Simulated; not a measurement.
Lattice constants (Å) in related cells

A. Ge (diamond, Fd-3m)
B. GaAs (zinc blende, F-43m)
C. ZnSe (zinc blende, F-43m)

Plane-wave PAW calculations with the program, its PAW set soft_1. Each column's cells are at rest at that level. Cells are local rest points, mostly with their start's symmetry. Distinct lengths of the conventional cell; for sheets those of the run's cell.

```csv
cell,PBE
A,5.762
B,5.747
C,5.732
```

With PBE the first length is lowest for C and highest for A.
